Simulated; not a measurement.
Diatomic CH, multiplicity 2 (the spin of the measured ground state). The T1 diagnostic near the minimum is 0.109, so single-reference values are doubtful.

D_e counts from the fitted minimum to each atom's lowest state at the same level, without counterpoise.

Run with an electronic-structure code (Gaussian basis) for Hartree–Fock, density functionals and correlated methods.

The comparison value is 351.6 kJ/mol (measured D0 [from 0 K enthalpies of formation in NIST CCCBDB] plus the zero-point energy at CCSD(T)/CBS(aug-cc-pVTZ, aug-cc-pVQZ); spin–orbit terms not removed).

Question: Order these levels by the size of their error in the bond energy D_e, smallest first: SVWN5/def2-TZVPP, wB97X-V/def2-TZVPP, PBE/def2-TZVPP, PBE0/def2-TZVPP, B3LYP/def2-TZVPP. Give each level's value less the comparison value.

Answer: wB97X-V/def2-TZVPP (-1.4 kJ/mol), PBE/def2-TZVPP (2.7 kJ/mol), PBE0/def2-TZVPP (-4.2 kJ/mol), B3LYP/def2-TZVPP (5.2 kJ/mol), SVWN5/def2-TZVPP (34.4 kJ/mol)

Doubts at one or more of the structures used: a spin-contaminated determinant (PBE0/def2-TZVPP).

The program is a first-principles code.
